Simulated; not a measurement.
System: O2, charge 1, doublet. O2+ (parent SMILES O=O, doublet).
B3LYP-D3(BJ)/def2-TZVP minimum from the program:
```xyz
2

O      0.0000     0.0000    -0.5528
O      0.0000     0.0000     0.5528
```
Charge +1, spin multiplicity 2.

Total energies in aug-cc-pVTZ, 11 correlated electrons, 2 frozen orbitals. Open shells are spin-unrestricted; no spin-orbit coupling. Cores are frozen in correlated methods. No relativity. The UHF reference of O2+ (parent SMILES O=O, doublet) is spin-contaminated (<S^2> up to 0.34 over the pure value in the sets run). This determinant is a minimum of the SCF energy and the lowest found. A nearly spin-pure one (<S^2> = 0.76) is a saddle point and lies higher, at -149.23065 Eh in HF. All rows below use the lower, contaminated determinant, and the differences between methods belong to it.

| method | program | energy (Eh) | minus CCSDT(Q) (mEh) |
|---|---|---|---|
| HF | unnamed code | -149.23768 | 463.39 |
| MP2 | unnamed code | -149.64203 | 59.05 |
| CCSD | unnamed code | -149.67724 | 23.83 |
| CCSD(T) | unnamed code | -149.69763 | 3.44 |
| CCSDT(Q) | unnamed code | -149.70108 | 0.00 |

Rough core times of the program's runs on a shared machine: CCSD(T) under 20 s, CCSDT(Q) 6 min.
